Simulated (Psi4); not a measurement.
# UB3LYP/def2-SVPD run of AlNH3O (SMILES [NH2][Al][OH])

Aim: the vertical ionisation energy of AlNH3O at UB3LYP/def2-SVPD, from 2 runs. 

The results are computed with Psi4 1.11.

### Step 1. The structure to begin with

The species is AlNH3O (6 atoms), meant as a doublet with charge 0. As SMILES, `[NH2][Al][OH]`. Geometry: relaxed at PBE0-D4/def2-TZVP. This is one conformer, not always the lowest.

Bond lengths: N1–Al2 1.769 Å, Al2–O3 1.705 Å, N1–H4 1.009 Å, N1–H5 1.006 Å, O3–H6 0.956 Å. Angles: N1–Al2–O3 116.1°, Al2–N1–H4 124.1°, Al2–N1–H5 125.0°, Al2–O3–H6 122.8°, H4–N1–H5 110.9°.

### Step 2. A single-point energy at UB3LYP/def2-SVPD

job.inp

```
memory 2.2 GB

molecule {
  0 2
  N     -1.74591797     0.45391222    -1.43770364
  Al     1.12476499     1.13629232     0.13360364
  O      2.25652197    -1.16879561     2.08096641
  H     -2.71043418    -1.17843321    -1.24192801
  H     -2.63560103     1.62818803    -2.63956945
  H      3.79022369    -0.99229519     3.01751468
  units bohr
  symmetry c1
}

set {
  basis                def2-SVPD
  reference            uks
  puream               true
  e_convergence        1e-09
  d_convergence        1e-08
  scf_type             pk
  dft_radial_points    99
  dft_spherical_points 590
  maxiter              100
}

result, w = energy("b3lyp", return_wfn=True)
oeprop(w, "LOWDIN_CHARGES", "QUADRUPOLE", "MAYER_INDICES", title="B3LYP")
```

The run is started by

```sh
$ psi4 -i job.inp -o job.out -n 1
```

job.out:

```text
[...]
  Running in c1 symmetry.
[...]
  Nuclear repulsion =   93.731213377113235
[...]
  Multiplicity = 2
[...]
  Nalpha       = 16
  Nbeta        = 15
[...]
    Number of basis functions: 91
[...]
   @UKS iter   1:  -373.57688749350939   -1.43738e-01   1.24649e-02 DIIS/ADIIS
[...]
   @UKS iter  13:  -374.12198865254925   -4.03588e-12   4.83898e-09 DIIS
[...]
   @S^2 Observed:                7.513661925E-01
[...]
    Orbital Energies [Eh]
    ---------------------
    Alpha Occupied:
       1A    -56.038636     2A    -19.128131     3A    -14.301649
       4A     -4.138307     5A     -2.695616     6A     -2.694806
       7A     -2.690744     8A     -0.964080     9A     -0.818704
      10A     -0.507981    11A     -0.478826    12A     -0.417989
      13A     -0.359488    14A     -0.330483    15A     -0.265227
      16A     -0.202817
    Alpha Virtual:
      17A     -0.019476    18A      0.003238    19A      0.012345
      20A      0.053263    21A      0.068945    22A      0.076632
      23A      0.089696    24A      0.105979    25A      0.112582
[...]
  @UKS Final Energy:  -374.12198865254925
   => Energetics <=
    Nuclear Repulsion Energy =             93.7312133771132352
    One-Electron Energy =                -703.4974444007671082
    Two-Electron Energy =                 264.1657729732326061
    DFT Exchange-Correlation Energy =     -28.5215306021279886
    Empirical Dispersion Energy =           0.0000000000000000
    VV10 Nonlocal Energy =                  0.0000000000000000
    Total Energy =                       -374.1219886525492484
  UHF NO Occupations:
  HONO-2 :   14  A 1.9997181
  HONO-1 :   15  A 1.9996798
[...]
 Multipole Moments:
 ------------------------------------------------------------------------------------
     Multipole            Electronic (a.u.)      Nuclear  (a.u.)        Total (a.u.)
 ------------------------------------------------------------------------------------
 L = 1.  Multiply by 2.5417464519 to convert [e a0] to [Debye]
 Dipole X            :          2.0521676           -1.9880953            0.0640723
 Dipole Y            :          1.4505069           -1.1262401            0.3242668
 Dipole Z            :          0.6266818           -0.7510462           -0.1243644
 Magnitude           :                                                    0.3531582
 L = 2.  Multiply by 1.3450342976 to convert [e a0^2] to [Debye ang]
 Quadrupole XX       :       -111.5458445           95.7860292          -15.7598153
 Quadrupole XY       :         19.7940581          -19.7288579            0.0652002
[...]
```

Run time: 29 s. Hardware: 1 thread of Intel Xeon Platinum 8488C (Sapphire Rapids), shared host; peak memory 1.1 GiB.

### Step 3. The singlet cation: energy and forces at B3LYP/def2-SVPD

input.json

```json
{
 "schema_name": "qcschema_input",
 "schema_version": 1,
 "molecule": {
  "schema_name": "qcschema_molecule",
  "schema_version": 2,
  "symbols": ["N", "Al", "O", "H", "H", "H"],
  "geometry": [-1.74591797, 0.45391222, -1.43770364, 1.12476499, 1.13629232, 0.13360364, 2.25652197, -1.16879561, 2.08096641, -2.71043418, -1.17843321, -1.24192801, -2.63560103, 1.62818803, -2.63956945, 3.79022369, -0.99229519, 3.01751468],
  "molecular_charge": 1,
  "molecular_multiplicity": 1,
  "fix_symmetry": "c1",
  "fix_com": true,
  "fix_orientation": true
 },
 "driver": "gradient",
 "model": {
  "method": "b3lyp",
  "basis": "def2-SVPD"
 },
 "keywords": {
  "puream": true,
  "e_convergence": 1e-09,
  "d_convergence": 1e-08,
  "scf_type": "pk",
  "dft_radial_points": 99,
  "dft_spherical_points": 590,
  "scf_properties": ["LOWDIN_CHARGES", "DIPOLE", "MAYER_INDICES"]
 }
}
```

The run is started by

```sh
$ psi4 --qcschema input.json -n 1 --memory 2200MB
```

stdout:

```text
[...]
  Running in c1 symmetry.
[...]
  Nuclear repulsion =   93.731213377113235
[...]
  Multiplicity = 1
[...]
  Nalpha       = 15
  Nbeta        = 15
[...]
    Number of basis functions: 91
[...]
   @RKS iter   1:  -373.30602664208533    1.27123e-01   1.20030e-02 DIIS/ADIIS
[...]
   @RKS iter  12:  -373.82595253059765   -6.25278e-13   2.26239e-09 DIIS
[...]
    Orbital Energies [Eh]
    ---------------------
    Doubly Occupied:
       1A    -56.354565     2A    -19.373585     3A    -14.528393
       4A     -4.447347     5A     -3.005245     6A     -3.004069
       7A     -2.997945     8A     -1.196944     9A     -1.032903
      10A     -0.737900    11A     -0.690101    12A     -0.642072
      13A     -0.586764    14A     -0.560233    15A     -0.481214
[...]
  @RKS Final Energy:  -373.82595253059765
   => Energetics <=
    Nuclear Repulsion Energy =             93.7312133771132352
    One-Electron Energy =                -695.5894401864122756
    Two-Electron Energy =                 256.3245349525567462
    DFT Exchange-Correlation Energy =     -28.2922606738553704
    Empirical Dispersion Energy =           0.0000000000000000
    VV10 Nonlocal Energy =                  0.0000000000000000
    Total Energy =                       -373.8259525305976467
[...]
 Multipole Moments:
 ------------------------------------------------------------------------------------
     Multipole            Electronic (a.u.)      Nuclear  (a.u.)        Total (a.u.)
 ------------------------------------------------------------------------------------
 L = 1.  Multiply by 2.5417464519 to convert [e a0] to [Debye]
 Dipole X            :        -17.5019420           18.8968833            1.3949413
 Dipole Y            :         -6.1668545            8.0562804            1.8894259
 Dipole Z            :         -7.5305651            7.4566703           -0.0738947
 Magnitude           :                                                    2.3497345
[...]
  -Total Gradient:
     Atom            X                  Y                   Z
    ------   -----------------  -----------------  -----------------
       1       -0.021726033826    -0.030922238263     0.001394810253
       2        0.033407101269     0.047796652886    -0.002273426202
       3       -0.004149914792    -0.030709674920     0.013061120083
       4       -0.001031621337     0.010533758922    -0.006124447448
       5        0.004844326524    -0.004806465618     0.005724815702
       6       -0.011314250428     0.008110199748    -0.011764189022
[...]
```

The result, in JSON:

```text
{
 "driver": "gradient",
 "model": {
  "method": "b3lyp",
  "basis": "def2-SVPD"
 },
 "success": true,
 "return_result": [-0.021726033826331148, -0.030922238262757147, 0.001394810252939277, 0.03340710126911173, 0.04779665288634935, -0.0022734262024292767, -0.00414991479236998, -0.03070967492004946, 0.013061120083478872, -0.0010316213373112448, 0.010533758922120107, -0.006124447448096693, 0.004844326523577469, -0.004806465618142158, 0.005724815701891567, -0.011314250427561678, 0.008110199748430275, -0.011764189021710697],
 "properties": {
  "calcinfo_nbasis": 91,
  "calcinfo_nmo": 91,
  "calcinfo_nalpha": 15,
  "calcinfo_nbeta": 15,
  "calcinfo_natom": 6,
  "nuclear_repulsion_energy": 93.73121337711324,
  "return_energy": -373.82595253059765,
  "return_gradient": [-0.021726033826331148, -0.030922238262757147, 0.001394810252939277, 0.03340710126911173, 0.04779665288634935, -0.0022734262024292767, -0.00414991479236998, -0.03070967492004946, 0.013061120083478872, -0.0010316213373112448, 0.010533758922120107, -0.006124447448096693, 0.004844326523577469, -0.004806465618142158, 0.005724815701891567, -0.011314250427561678, 0.008110199748430275, -0.011764189021710697],
  "scf_one_electron_energy": -695.5894401864123,
  "scf_two_electron_energy": 256.32453495255675,
  "scf_xc_energy": -28.29226067385537,
  "scf_dipole_moment": [1.394941342249819, 1.8894259145958898, -0.07389473584143769],
  "scf_total_energy": -373.82595253059765,
  "scf_total_gradient": [-0.021726033826331148, -0.030922238262757147, 0.001394810252939277, 0.03340710126911173, 0.04779665288634935, -0.0022734262024292767, -0.00414991479236998, -0.03070967492004946, 0.013061120083478872, -0.0010316213373112448, 0.010533758922120107, -0.006124447448096693, 0.004844326523577469, -0.004806465618142158, 0.005724815701891567, -0.011314250427561678, 0.008110199748430275, -0.011764189021710697],
  "scf_iterations": 12
 }
}
```

It took 26 s on 1 thread of Intel Xeon Platinum 8488C (Sapphire Rapids), shared host; peak memory 1.1 GiB.

### Step 4. Results

At UB3LYP/def2-SVPD:

| quantity | value |
| --- | --- |
| doublet AlNH3O: total energy | -374.12199 Eh |
| doublet AlNH3O: dipole moment | 0.90 D |
| doublet AlNH3O: HOMO energy (highest over α and β) | -5.52 eV |
| doublet AlNH3O: LUMO energy (lowest over α and β) | -2.66 eV |
| doublet AlNH3O: ⟨S²⟩ | 0.751 |
| singlet cation: total energy | -373.82595 Eh |
| singlet cation: HOMO energy | -13.09 eV |
| singlet cation: LUMO energy | -10.41 eV |
| singlet cation: HOMO–LUMO gap | 2.68 eV |
| singlet cation: largest force on an atom | 3.001 eV/Å |
| vertical ionisation energy (to the singlet cation) | 8.056 eV |

What this shows: Removing an electron at fixed nuclei costs 8.06 eV (186 kcal/mol). Only the singlet of the ionised species was computed; a triplet could lie lower.
